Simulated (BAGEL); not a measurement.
# One shape, several levels: doublet [C3H6Cl2]+

Aim: a comparison of 3 runs (UHF/STO-3G, UHF/3-21G, ROHF/6-31G*) of doublet [C3H6Cl2]+. 

The results are computed with BAGEL 1.2.2.

**1. The system as given**

The species is [C3H6Cl2]+ (11 atoms), meant as a doublet with charge +1. As SMILES of the parent species, `CC(C)(Cl)Cl`. The shape is that of a PBE0-D4/def2-TZVP optimisation. That shape belongs to the parent species and isn't relaxed for this state.

Bond lengths: C1–C2 1.510 Å, C2–C3 1.510 Å, C2–Cl4 1.794 Å, C2–Cl5 1.794 Å, C1–H6 1.092 Å, C1–H7 1.092 Å, C1–H8 1.089 Å, C3–H9 1.092 Å, C3–H10 1.089 Å, C3–H11 1.092 Å. Some angles: C1–C2–C3 113.5°, C1–C2–Cl4 108.8°, C1–C2–Cl5 108.7°, C3–C2–Cl4 108.8°, C3–C2–Cl5 108.7°, Cl4–C2–Cl5 108.2°, C2–C1–H6 109.5°, C2–C1–H7 109.4°, C2–C1–H8 110.7°, C2–C3–H9 109.5°.

**2. A single-point energy at UHF/STO-3G (density fitting with cc-pvqz-jkfit) (run 1)**

Contents of input.json:

```json
{ "bagel" : [

{
  "title" : "molecule",
  "basis" : "sto-3g",
  "df_basis" : "cc-pvqz-jkfit",
  "angstrom" : true,
  "geometry" : [
    { "atom" : "C", "xyz" : [   -1.204520,   -0.035950,    0.484710 ] },
    { "atom" : "C", "xyz" : [   -0.059920,    0.246140,   -0.458770 ] },
    { "atom" : "C", "xyz" : [    1.273910,   -0.249140,    0.046600 ] },
    { "atom" : "Cl", "xyz" : [   -0.405940,   -0.536490,   -2.035410 ] },
    { "atom" : "Cl", "xyz" : [    0.045520,    2.017200,   -0.724120 ] },
    { "atom" : "H", "xyz" : [   -1.013840,    0.450450,    1.443220 ] },
    { "atom" : "H", "xyz" : [   -1.290230,   -1.113030,    0.640430 ] },
    { "atom" : "H", "xyz" : [   -2.141880,    0.339210,    0.076780 ] },
    { "atom" : "H", "xyz" : [    1.504280,    0.233890,    0.998070 ] },
    { "atom" : "H", "xyz" : [    2.064790,   -0.022680,   -0.666860 ] },
    { "atom" : "H", "xyz" : [    1.227840,   -1.329620,    0.195360 ] }
  ]
},
{
  "title" : "uhf",
  "charge" : 1,
  "nopen" : 1
},
{
  "title" : "print",
  "file" : "orbitals.molden",
  "orbitals" : true
}

]}
```

Command:

```bash
$ BAGEL_NUM_THREADS=1 BAGEL input.json > input.out
```

Standard output:

```text
* using 1 threads per process

  ===============================================================
  ===============================================================

  *** Geometry ***

  { "atom" : "C", "xyz" : [     -2.276213,     -0.067936,      0.915969 ] },
  { "atom" : "C", "xyz" : [     -0.113232,      0.465137,     -0.866950 ] },
  { "atom" : "C", "xyz" : [      2.407341,     -0.470806,      0.088061 ] },
  { "atom" : "Cl", "xyz" : [     -0.767115,     -1.013819,     -3.846367 ] },
  { "atom" : "Cl", "xyz" : [      0.086020,      3.811956,     -1.368388 ] },
  { "atom" : "H", "xyz" : [     -1.915880,      0.851227,      2.727291 ] },
  { "atom" : "H", "xyz" : [     -2.438181,     -2.103322,      1.210237 ] },
  { "atom" : "H", "xyz" : [     -4.047567,      0.641014,      0.145093 ] },
  { "atom" : "H", "xyz" : [      2.842677,      0.441988,      1.886079 ] },
  { "atom" : "H", "xyz" : [      3.901888,     -0.042859,     -1.260183 ] },
  { "atom" : "H", "xyz" : [      2.320281,     -2.512618,      0.369177 ] },

  Number of auxiliary basis functions:      920

  Since a DF basis is specified, we compute 2- and 3-index integrals:
    o Being stored without compression. Storage requirement is 0.011 GB

  Number of basis functions:       39
  Number of electrons      :       58

    * METHOD: MOLECULE                             1.42

  *** Open-shell HF ***

  === Nuclear Repulsion ===
   296.6812934908

      * DIIS with orbital gradients will be used.

  === UHF iteration (sto-3g) ===
      0      -1024.18845195          0.04584386           0.39
      1      -1024.37907551          0.03299509           0.23
      2      -1024.45760193          0.01824308           0.23
      3      -1024.49788591          0.00224022           0.23
      4      -1024.50189131          0.00159577           0.21
      5      -1024.50508887          0.00043079           0.22
      6      -1024.50512062          0.00019693           0.26
      7      -1024.50515329          0.00003698           0.28
      8      -1024.50515545          0.00000752           0.26
      9      -1024.50515620          0.00000624           0.26
     10      -1024.50515644          0.00000638           0.23
     11      -1024.50515600          0.00000342           0.23
     12      -1024.50515623          0.00000128           0.23
     13      -1024.50515660          0.00000070           0.25
     14      -1024.50515672          0.00000042           0.24
     15      -1024.50515675          0.00000020           0.24
     16      -1024.50515676          0.00000010           0.25
     17      -1024.50515676          0.00000006           0.22
     18      -1024.50515676          0.00000006           0.21
     19      -1024.50515676          0.00000006           0.25
     20      -1024.50515676          0.00000003           0.24
     21      -1024.50515676          0.00000001           0.20
     22      -1024.50515676          0.00000001           0.20
     23      -1024.50515676          0.00000001           0.20
     24      -1024.50515676          0.00000001           0.22
     25      -1024.50515676          0.00000001           0.20
     26      -1024.50515676          0.00000001           0.21
     27      -1024.50515676          0.00000001           0.22
     28      -1024.50515676          0.00000001           0.23
     29      -1024.50515676          0.00000001           0.23
    * SCF iteration converged.

    * S^2 (UHF) is 0.7526

    * Permanent dipole moment:
           (   -0.087882,     0.361349,    -0.673074) a.u.

    * METHOD: UHF                                  7.37

    * METHOD: PRINT                                0.01

  ===============================================================
```

It took 9 s on 1 thread of Intel Xeon Platinum 8259CL at 2.50GHz (Skylake/Cascade Lake), shared host; peak memory 0.12 GiB.

**3. A single-point energy at UHF/3-21G (density fitting with cc-pvqz-jkfit) (run 2)**

Contents of calc.json:

```json
{ "bagel" : [

{
  "title" : "molecule",
  "basis" : "3-21g",
  "df_basis" : "cc-pvqz-jkfit",
  "angstrom" : true,
  "geometry" : [
    { "atom" : "C", "xyz" : [   -1.204520,   -0.035950,    0.484710 ] },
    { "atom" : "C", "xyz" : [   -0.059920,    0.246140,   -0.458770 ] },
    { "atom" : "C", "xyz" : [    1.273910,   -0.249140,    0.046600 ] },
    { "atom" : "Cl", "xyz" : [   -0.405940,   -0.536490,   -2.035410 ] },
    { "atom" : "Cl", "xyz" : [    0.045520,    2.017200,   -0.724120 ] },
    { "atom" : "H", "xyz" : [   -1.013840,    0.450450,    1.443220 ] },
    { "atom" : "H", "xyz" : [   -1.290230,   -1.113030,    0.640430 ] },
    { "atom" : "H", "xyz" : [   -2.141880,    0.339210,    0.076780 ] },
    { "atom" : "H", "xyz" : [    1.504280,    0.233890,    0.998070 ] },
    { "atom" : "H", "xyz" : [    2.064790,   -0.022680,   -0.666860 ] },
    { "atom" : "H", "xyz" : [    1.227840,   -1.329620,    0.195360 ] }
  ]
},
{
  "title" : "uhf",
  "charge" : 1,
  "nopen" : 1
},
{
  "title" : "print",
  "file" : "orbitals.molden",
  "orbitals" : true
}

]}
```

Command:

```bash
$ BAGEL_NUM_THREADS=1 BAGEL calc.json > calc.out
```

Standard output:

```text
* using 1 threads per process

  ===============================================================
  ===============================================================

  *** Geometry ***

  { "atom" : "C", "xyz" : [     -2.276213,     -0.067936,      0.915969 ] },
  { "atom" : "C", "xyz" : [     -0.113232,      0.465137,     -0.866950 ] },
  { "atom" : "C", "xyz" : [      2.407341,     -0.470806,      0.088061 ] },
  { "atom" : "Cl", "xyz" : [     -0.767115,     -1.013819,     -3.846367 ] },
  { "atom" : "Cl", "xyz" : [      0.086020,      3.811956,     -1.368388 ] },
  { "atom" : "H", "xyz" : [     -1.915880,      0.851227,      2.727291 ] },
  { "atom" : "H", "xyz" : [     -2.438181,     -2.103322,      1.210237 ] },
  { "atom" : "H", "xyz" : [     -4.047567,      0.641014,      0.145093 ] },
  { "atom" : "H", "xyz" : [      2.842677,      0.441988,      1.886079 ] },
  { "atom" : "H", "xyz" : [      3.901888,     -0.042859,     -1.260183 ] },
  { "atom" : "H", "xyz" : [      2.320281,     -2.512618,      0.369177 ] },

  Number of auxiliary basis functions:      920

  Since a DF basis is specified, we compute 2- and 3-index integrals:
    o Being stored without compression. Storage requirement is 0.031 GB

  Number of basis functions:       65
  Number of electrons      :       58

    * METHOD: MOLECULE                             1.27

  *** Open-shell HF ***

  === Nuclear Repulsion ===
   296.6812934908

      * DIIS with orbital gradients will be used.

  === UHF iteration (3-21g) ===
      0      -1030.48008066          0.03350250           0.44
      1      -1030.57777949          0.02328356           0.44
      2      -1030.60400747          0.01448548           0.38
      3      -1030.62530911          0.00174462           0.37
      4      -1030.62640012          0.00089522           0.38
      5      -1030.62704167          0.00059937           0.36
      6      -1030.62762608          0.00012832           0.36
      7      -1030.62764416          0.00003823           0.36
      8      -1030.62764679          0.00001208           0.36
      9      -1030.62764718          0.00000713           0.36
     10      -1030.62764739          0.00000697           0.36
     11      -1030.62764740          0.00000730           0.36
     12      -1030.62764734          0.00000277           0.36
     13      -1030.62764739          0.00000107           0.36
     14      -1030.62764742          0.00000044           0.36
     15      -1030.62764743          0.00000020           0.36
     16      -1030.62764744          0.00000017           0.36
     17      -1030.62764744          0.00000012           0.37
     18      -1030.62764744          0.00000017           0.45
     19      -1030.62764745          0.00000015           0.45
     20      -1030.62764745          0.00000011           0.38
     21      -1030.62764745          0.00000007           0.43
     22      -1030.62764745          0.00000005           0.37
     23      -1030.62764745          0.00000004           0.36
     24      -1030.62764745          0.00000005           0.36
     25      -1030.62764745          0.00000004           0.35
     26      -1030.62764745          0.00000004           0.35
     27      -1030.62764745          0.00000003           0.36
     28      -1030.62764745          0.00000002           0.35
     29      -1030.62764745          0.00000002           0.36
     30      -1030.62764745          0.00000003           0.36
     31      -1030.62764745          0.00000003           0.40
     32      -1030.62764745          0.00000003           0.37
     33      -1030.62764745          0.00000002           0.37
     34      -1030.62764745          0.00000002           0.39
     35      -1030.62764745          0.00000001           0.40
     36      -1030.62764745          0.00000001           0.35
     37      -1030.62764745          0.00000001           0.41
     38      -1030.62764745          0.00000001           0.48
    * SCF iteration converged.

    * S^2 (UHF) is 0.7575

    * Permanent dipole moment:
           (   -0.099167,     0.407653,    -0.759486) a.u.

    * METHOD: UHF                                 15.19

    * METHOD: PRINT                                0.02

  ===============================================================
```

It took 17 s on 1 thread of Intel Xeon Platinum 8259CL at 2.50GHz (Skylake/Cascade Lake), shared host; peak memory 0.17 GiB.

**4. The energy at ROHF/6-31G(d) (density fitting with cc-pvqz-jkfit, spherical functions) (run 3)**

Contents of hf.json:

```json
{ "bagel": [

{
  "title": "molecule",
  "basis": "6-31gs.json",
  "df_basis": "cc-pvqz-jkfit",
  "angstrom": true,
  "geometry": [
    { "atom": "C", "xyz": [   -1.204520,   -0.035950,    0.484710 ] },
    { "atom": "C", "xyz": [   -0.059920,    0.246140,   -0.458770 ] },
    { "atom": "C", "xyz": [    1.273910,   -0.249140,    0.046600 ] },
    { "atom": "Cl", "xyz": [   -0.405940,   -0.536490,   -2.035410 ] },
    { "atom": "Cl", "xyz": [    0.045520,    2.017200,   -0.724120 ] },
    { "atom": "H", "xyz": [   -1.013840,    0.450450,    1.443220 ] },
    { "atom": "H", "xyz": [   -1.290230,   -1.113030,    0.640430 ] },
    { "atom": "H", "xyz": [   -2.141880,    0.339210,    0.076780 ] },
    { "atom": "H", "xyz": [    1.504280,    0.233890,    0.998070 ] },
    { "atom": "H", "xyz": [    2.064790,   -0.022680,   -0.666860 ] },
    { "atom": "H", "xyz": [    1.227840,   -1.329620,    0.195360 ] }
  ]
},
{
  "title": "rohf",
  "charge": 1,
  "nopen": 1
},
{
  "title": "print",
  "file": "orbitals.molden",
  "orbitals": true
}

]}
```

The basis set 6-31G* is read from a file made from the Basis Set Exchange's data (not shown).

Command:

```bash
$ BAGEL_NUM_THREADS=1 BAGEL hf.json > hf.out
```

Standard output:

```text
* using 1 threads per process

  ===============================================================
  ===============================================================

  *** Geometry ***

  { "atom" : "C", "xyz" : [     -2.276213,     -0.067936,      0.915969 ] },
  { "atom" : "C", "xyz" : [     -0.113232,      0.465137,     -0.866950 ] },
  { "atom" : "C", "xyz" : [      2.407341,     -0.470806,      0.088061 ] },
  { "atom" : "Cl", "xyz" : [     -0.767115,     -1.013819,     -3.846367 ] },
  { "atom" : "Cl", "xyz" : [      0.086020,      3.811956,     -1.368388 ] },
  { "atom" : "H", "xyz" : [     -1.915880,      0.851227,      2.727291 ] },
  { "atom" : "H", "xyz" : [     -2.438181,     -2.103322,      1.210237 ] },
  { "atom" : "H", "xyz" : [     -4.047567,      0.641014,      0.145093 ] },
  { "atom" : "H", "xyz" : [      2.842677,      0.441988,      1.886079 ] },
  { "atom" : "H", "xyz" : [      3.901888,     -0.042859,     -1.260183 ] },
  { "atom" : "H", "xyz" : [      2.320281,     -2.512618,      0.369177 ] },

  Number of auxiliary basis functions:      920

  Since a DF basis is specified, we compute 2- and 3-index integrals:
    o Being stored without compression. Storage requirement is 0.060 GB

  Number of basis functions:       90
  Number of electrons      :       58

    * METHOD: MOLECULE                             1.60

  *** Open-shell HF ***

  === Nuclear Repulsion ===
   296.6812934908

      * DIIS with orbital gradients will be used.

  === ROHF iteration (6-31gs.json) ===
      0      -1035.50925321          0.02625236           0.60
      1      -1035.60194276          0.01704416           0.54
      2      -1035.62176398          0.01195177           0.53
      3      -1035.64288732          0.00150809           0.52
      4      -1035.64386141          0.00063548           0.53
      5      -1035.64430203          0.00044356           0.52
      6      -1035.64474599          0.00014667           0.52
      7      -1035.64481735          0.00004925           0.51
      8      -1035.64482836          0.00001479           0.52
      9      -1035.64483071          0.00000670           0.51
     10      -1035.64483099          0.00000644           0.52
     11      -1035.64483109          0.00000667           0.52
     12      -1035.64483093          0.00000599           0.53
     13      -1035.64483089          0.00000549           0.52
     14      -1035.64483104          0.00000560           0.52
     15      -1035.64483104          0.00000599           0.53
     16      -1035.64483104          0.00000685           0.53
     17      -1035.64483108          0.00000694           0.52
     18      -1035.64483105          0.00000708           0.51
     19      -1035.64483100          0.00000623           0.51
     20      -1035.64483091          0.00000405           0.52
     21      -1035.64483105          0.00000128           0.53
     22      -1035.64483099          0.00000058           0.52
     23      -1035.64483095          0.00000032           0.60
     24      -1035.64483095          0.00000010           0.58
     25      -1035.64483094          0.00000006           0.53
     26      -1035.64483095          0.00000006           0.53
     27      -1035.64483095          0.00000006           0.52
     28      -1035.64483094          0.00000006           0.52
     29      -1035.64483095          0.00000006           0.52
     30      -1035.64483095          0.00000007           0.51
     31      -1035.64483095          0.00000003           0.51
     32      -1035.64483094          0.00000002           0.57
     33      -1035.64483095          0.00000001           0.65
    * SCF iteration converged.

    * S^2 (ROHF) is 0.7500

    * Permanent dipole moment:
           (   -0.079310,     0.326068,    -0.607427) a.u.

    * METHOD: ROHF                                18.62

    * METHOD: PRINT                                0.02

  ===============================================================
```

Wall time 21 s (1 thread of Intel Xeon Platinum 8259CL at 2.50GHz (Skylake/Cascade Lake), shared host); peak memory 0.23 GiB.

**5. All runs side by side**

```csv
run,level,energy (Eh),⟨S²⟩,wall time
1,UHF/STO-3G (density fitting with cc-pvqz-jkfit),-1024.505157,0.753,9 s
2,UHF/3-21G (density fitting with cc-pvqz-jkfit),-1030.627647,0.757,17 s
3,"ROHF/6-31G* (density fitting with cc-pvqz-jkfit, spherical functions)",-1035.644831,0.750,21 s
```

**6. Results**

```
           quantity           value
run 3: total energy  -1035.64483 Eh
        run 3: ⟨S²⟩           0.750
```

What this shows: In run 1 the basis is minimal, so the values are rough. All runs together took 47 s, the longest 21 s.
